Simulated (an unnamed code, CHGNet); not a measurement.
**CaCO₃ (R-3c, No. 167): properties by level of theory**

```csv
level (code),lattice constant a (Å),lattice parameter c (Å)
CHGNet-r²SCAN,5.027,[?]
LDA (unnamed code),[?],16.426
PBEsol (unnamed code),[?],16.882
PBE-D3(BJ) (unnamed code),5.023,16.965
```

Complete the blanks.


- CHGNet-r²SCAN, lattice parameter c (Å): 16.853
- LDA (unnamed code), lattice constant a (Å): 4.947
- PBEsol (unnamed code), lattice constant a (Å): 4.994

The unnamed code's density-functional and Hartree–Fock values are scalar-relativistic unless marked +SOC, with PAW data made under PBE.
